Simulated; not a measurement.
Diamond-structure Si was calculated with HSE06 (PAW).

An unreconstructed slab of the (110) face, in its r²SCAN geometry and not relaxed further with HSE06, has 16 atoms, two equal faces of 20.958 Å² each and an energy of -10175.3610 eV. A bulk cell of 4 atoms with the same orientation and in-plane k mesh has -2545.1497 eV. Energies are extrapolated to zero smearing. The two top atoms of each face lie at equal height by symmetry, so the surface chains are not buckled; buckling can lower the surface energy.

Run with plane-wave cutoff 500 eV, 4×6×1 k mesh (along the axes of the cell as run), gaussian smearing 0.02 eV, scalar-relativistic PAW data made under PBE.

Worked out: γ = (E_slab − N E_bulk per atom)/2A = [-10175.3610 − 16 × (-2545.1497/4)]/(2 × 20.958) = 0.1250 eV/Å². With 16.022 J/m² per eV/Å² this is 2.00 J/m², or 2.62 eV per surface cell and face.

Note: the run warned that the count of filled bands differs between k points; the run warned that its SCF threshold was loose for the stress; the run warned that its exchange threshold was loose for the stress.

The program is an electronic-structure code.
